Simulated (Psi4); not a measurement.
**Si2H5Cl (SMILES [SiH3][SiH2]Cl) at r2SCAN/cc-pVDZ**

What is the energy change on altering one bond length of Si2H5Cl at r2SCAN/cc-pVDZ? 

Program for the calculation: Psi4 1.11.

1 further run of the same task is left out (set aside as unsound or not needed).

## (1) The molecule

Si2H5Cl has 8 atoms, charge 0, and is taken as a singlet. As SMILES, `[SiH3][SiH2]Cl`. The coordinates come from a PBE0-D4/def2-TZVP relaxation.

Bond lengths: Si1–Si2 2.338 Å, Si2–Cl3 2.065 Å, Si1–H4 1.488 Å, Si1–H5 1.486 Å, Si1–H6 1.486 Å, Si2–H7 1.485 Å, Si2–H8 1.485 Å. Some angles: Si1–Si2–Cl3 108.7°, Si1–Si2–H7 111.9°, Si1–Si2–H8 111.8°, Cl3–Si2–H7 107.7°, Cl3–Si2–H8 107.7°, Si2–Si1–H4 109.6°, Si2–Si1–H5 109.6°, Si2–Si1–H6 109.6°, H7–Si2–H8 108.8°, H4–Si1–H5 109.3°.

## (2) The energy at r2SCAN/cc-pVDZ

calc.inp reads:

```
memory 2200 mb

molecule geom {
  Si    -0.706500     0.881800    -0.390300
  Si     0.573400    -0.938800     0.325900
  Cl     2.431600    -0.252900     0.908000
  H     -2.053000     0.410100    -0.813000
  H     -0.034300     1.540700    -1.540000
  H     -0.854500     1.855700     0.722100
  H     -0.041800    -1.622800     1.491400
  H      0.777200    -1.930900    -0.759900
  units angstrom
  symmetry c1
}

set {
  basis                cc-pVDZ
  puream               true
  e_convergence        1e-09
  d_convergence        1e-08
  scf_type             pk
  dft_radial_points    99
  dft_spherical_points 590
}

E, wfn = energy('r2scan', return_wfn=True)
oeprop(wfn, 'MAYER_INDICES', 'LOWDIN_CHARGES', 'MULLIKEN_CHARGES')
print_variables()
```

Run with:

```
$ psi4 -i calc.inp -o calc.out -n 1
```

calc.out:

```text
[...]
  Running in c1 symmetry.
[...]
  Nuclear repulsion =  191.508261788930213
[...]
  Multiplicity = 1
[...]
  Nalpha       = 25
  Nbeta        = 25
[...]
    Number of basis functions: 79
[...]
   @RKS iter   1: -1042.07555386906733   -2.52919e-01   3.41229e-03 DIIS/ADIIS
[...]
   @RKS iter  10: -1042.13372145874973   -5.02496e-11   9.15972e-09 DIIS
[...]
    Orbital Energies [Eh]
    ---------------------
    Doubly Occupied:
       1A   -101.199904     2A    -65.880842     3A    -65.845653
       4A     -9.365184     5A     -7.108089     6A     -7.101431
       7A     -7.101408     8A     -5.247005     9A     -5.216347
      10A     -3.591586    11A     -3.587348    12A     -3.587338
      13A     -3.558120    14A     -3.557848    15A     -3.557733
      16A     -0.790947    17A     -0.542379    18A     -0.482683
      19A     -0.371046    20A     -0.362701    21A     -0.335793
      22A     -0.329965    23A     -0.326261    24A     -0.289439
      25A     -0.267370
[...]
  @RKS Final Energy: -1042.13372145874973
   => Energetics <=
    Nuclear Repulsion Energy =            191.5082617889302128
    One-Electron Energy =               -1822.3815613284659776
    Two-Electron Energy =                 660.6144911670027113
    DFT Exchange-Correlation Energy =     -71.8749130862167078
    Empirical Dispersion Energy =           0.0000000000000000
    VV10 Nonlocal Energy =                  0.0000000000000000
    Total Energy =                      -1042.1337214587497328
[...]
 Multipole Moments:
 ------------------------------------------------------------------------------------
     Multipole            Electronic (a.u.)      Nuclear  (a.u.)        Total (a.u.)
 ------------------------------------------------------------------------------------
 L = 1.  Multiply by 2.5417464519 to convert [e a0] to [Debye]
 Dipole X            :          6.9014652           -7.4416977           -0.5402326
 Dipole Y            :         -0.9656243            0.8721677           -0.0934566
 Dipole Z            :          2.6471638           -2.8305720           -0.1834083
 Magnitude           :                                                    0.5781211
[...]
  Mulliken Charges: (a.u.)
   Center  Symbol    Alpha    Beta     Spin     Total
       1    SI     6.94393  6.94393  0.00000  0.11214
       2    SI     6.86101  6.86101  0.00000  0.27798
       3    CL     8.61556  8.61556  0.00000 -0.23112
       4     H     0.51842  0.51842  0.00000 -0.03683
       5     H     0.51349  0.51349  0.00000 -0.02698
       6     H     0.51347  0.51347  0.00000 -0.02693
       7     H     0.51706  0.51706  0.00000 -0.03412
       8     H     0.51707  0.51707  0.00000 -0.03414
   Total alpha = 25.00000, Total beta = 25.00000, Total charge =  0.00000
[...]
```

Run time: 70 s. Hardware: 1 thread of Intel Xeon Platinum 8259CL at 2.50GHz (Skylake/Cascade Lake), shared host; peak memory 1.5 GiB.

## (3) The distorted shape: energy and forces at r2SCAN/cc-pVDZ

clh5si2.py reads:

```python
import psi4

psi4.set_memory(2200000000)
psi4.set_num_threads(1)
psi4.core.set_output_file('output.dat', False)

molecule = psi4.geometry("""
0 1
Si
Si 1 2.337877
Cl 2 2.064511 1 108.68745
H 1 1.488032 2 109.60638 3 -179.90149
H 1 1.485871 4 109.27714 2 120.06502
H 1 1.485873 5 109.49243 4 -119.66988
H 2 1.7076 3 107.73698 1 -121.39251
H 2 1.484843 7 108.84861 3 116.56043
symmetry c1
no_reorient
no_com
""")

psi4.set_options({
    'basis': 'cc-pVDZ',
    'reference': 'rks',
    'puream': True,
    'e_convergence': 1e-09,
    'd_convergence': 1e-08,
    'scf_type': 'pk',
    'dft_radial_points': 99,
    'dft_spherical_points': 590,
})

E, wfn = psi4.gradient('R2SCAN', return_wfn=True)
psi4.oeprop(wfn, 'QUADRUPOLE', 'WIBERG_LOWDIN_INDICES', 'LOWDIN_CHARGES')
print('gradient / Eh bohr^-1')
print(E.np.round(6))
print(f'energy = {wfn.energy():.10f} Eh')
```

Run with:

```
$ python clh5si2.py
```

output.dat (excerpt; [...] marks lines left out):

```text
[...]
  Running in c1 symmetry.
[...]
  Nuclear repulsion =  190.542405404928530
[...]
  Multiplicity = 1
[...]
  Nalpha       = 25
  Nbeta        = 25
[...]
    Number of basis functions: 79
[...]
   @RKS iter   1: -1042.06630939462298   -2.89968e-01   3.37979e-03 ADIIS/DIIS
[...]
   @RKS iter  11: -1042.12317438588980   -2.27374e-12   3.31291e-09 DIIS
[...]
    Orbital Energies [Eh]
    ---------------------
    Doubly Occupied:
       1A   -101.203008     2A    -65.894163     3A    -65.848297
       4A     -9.368230     5A     -7.111164     6A     -7.104506
       7A     -7.104414     8A     -5.256561     9A     -5.218880
      10A     -3.601126    11A     -3.597479    12A     -3.596838
      13A     -3.560742    14A     -3.560344    15A     -3.560232
      16A     -0.793514    17A     -0.541335    18A     -0.478341
      19A     -0.371949    20A     -0.353976    21A     -0.337516
      22A     -0.330159    23A     -0.327308    24A     -0.287005
      25A     -0.267948
[...]
  @RKS Final Energy: -1042.12317438588980
   => Energetics <=
    Nuclear Repulsion Energy =            190.5424054049285303
    One-Electron Energy =               -1820.3200283766020675
    Two-Electron Energy =                 659.4793684098417543
    DFT Exchange-Correlation Energy =     -71.8249198240581563
    Empirical Dispersion Energy =           0.0000000000000000
    VV10 Nonlocal Energy =                  0.0000000000000000
    Total Energy =                      -1042.1231743858897971
[...]
  -Total Gradient:
     Atom            X                  Y                   Z
    ------   -----------------  -----------------  -----------------
       1       -0.001337751348    -0.000616039137    -0.001487362440
       2       -0.038977934036    -0.028133268796    -0.012692524274
       3       -0.000115113774     0.010021439756    -0.003709951260
       4        0.000079945781    -0.003646817633     0.001169087595
       5        0.003434038587     0.001983178628     0.000970588994
       6       -0.003081154266     0.001900312975     0.001158095502
       7        0.037468113656     0.020000517952     0.017167992238
       8        0.002417147914    -0.002254755112    -0.002418631543
[...]
 Multipole Moments:
 ------------------------------------------------------------------------------------
     Multipole            Electronic (a.u.)      Nuclear  (a.u.)        Total (a.u.)
[...]
```

The script printed:

```text
gradient / Eh bohr^-1
[[-1.3380e-03 -6.1600e-04 -1.4870e-03]
 [-3.8978e-02 -2.8133e-02 -1.2693e-02]
 [-1.1500e-04  1.0021e-02 -3.7100e-03]
 [ 8.0000e-05 -3.6470e-03  1.1690e-03]
 [ 3.4340e-03  1.9830e-03  9.7100e-04]
 [-3.0810e-03  1.9000e-03  1.1580e-03]
 [ 3.7468e-02  2.0001e-02  1.7168e-02]
 [ 2.4170e-03 -2.2550e-03 -2.4190e-03]]
energy = -1042.1231743859 Eh
```

Wall time 2.1 min (1 thread of Intel Xeon Platinum 8259CL at 2.50GHz (Skylake/Cascade Lake), shared host); peak memory 1.5 GiB.

## (4) Results

Level: r2SCAN/cc-pVDZ.

| quantity | value |
| --- | --- |
| first shape: total energy | -1042.13372 Eh |
| first shape: dipole moment | 1.47 D |
| first shape: HOMO energy | -7.28 eV |
| first shape: LUMO energy | -0.95 eV |
| first shape: HOMO–LUMO gap | 6.32 eV |
| distorted shape: total energy | -1042.12317 Eh |
| distorted shape: dipole moment | 1.43 D |
| distorted shape: HOMO energy | -7.29 eV |
| distorted shape: LUMO energy | -0.99 eV |
| distorted shape: HOMO–LUMO gap | 6.30 eV |
| distorted shape: largest force on an atom | 2.557 eV/Å |
| energy change with the Si2–H7 bond stretched from 1.485 to 1.708 Å | 0.287 eV |

In words: With the Si2–H7 bond stretched from 1.485 to 1.708 Å the energy rises by 0.29 eV (6.6 kcal/mol). The first shape isn't relaxed at this level, so the change isn't measured from a minimum. Mulliken charges (first shape) run from -0.23 on Cl3 to +0.28 on Si2.
